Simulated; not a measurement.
# Structure relaxation of Ag₃S

The calculation used DFT PBE, scalar-relativistic, plane waves, PAW. Cutoff 420 eV, Γ-centred k mesh, Gaussian smearing, no spin polarisation in the final step.

The start puts Ag₃S on the Li3N structure type (P6/mmm, No. 191), with S in place of N, Ag in place of Li, at a guessed volume.

```
CELL_PARAMETERS angstrom
4.32546 0.00000 0.00000
-2.16273 3.74596 0.00000
0.00000 0.00000 4.56507
ATOMIC_POSITIONS crystal
Ag 0.00000 0.00000 0.50000
Ag 0.33333 0.66667 0.00000
Ag 0.66667 0.33333 0.00000
S 0.00000 0.00000 0.00000
```

Cell and atoms relax at zero pressure; the relaxation can't lower the symmetry of the start. After a coarse first stage the cell is made exact in the group found at 0.06 Å.

Energies over the elements count from the elements' standard structures at the same level, with no empirical corrections.

(1) Which crystal results?

(2) What are its volume, energy, density and gap?

## Answers

(1) It keeps P6/mmm (No. 191). The result has the Li3N structure. Conventional cell: a = 4.841 Å, c = 4.868 Å. Around Ag on Wyckoff site b (1 atom of the primitive cell) lie 2 S at 2.43 Å; Ag on Wyckoff site c (2 atoms of the primitive cell) is coordinated by 3 Ag at 2.79 Å and 3 S at 2.79 Å; S is coordinated by 2 Ag at 2.43 Å and 6 Ag at 2.79 Å.

```xyz
4
Lattice="4.8409 0.0000 0.0000 -2.4204 4.1923 0.0000 0.0000 0.0000 4.8677" Properties=species:S:1:pos:R:3 pbc="T T T"
Ag    0.0000    0.0000    2.4339
Ag    0.0000    2.7949    0.0000
Ag    2.4204    1.3974    0.0000
S     0.0000    0.0000    0.0000
```

(2) The volume per atom is 24.70 Å³ and the density is 5.98 g/cm³. The energy over the elements is 0.27 eV/atom. The gap on the 12×12×10 mesh is 0 eV (a metal).

The final run used a 12×12×10 mesh on its 4-atom cell and 0.10 eV smearing. For metals, differences of a few meV/atom aren't resolved. A structure relaxed within its symmetry needn't be a true minimum.

Cost: 3 runs of about 1.5 core-minutes in all, on Arm Neoverse V2 (shared hosts).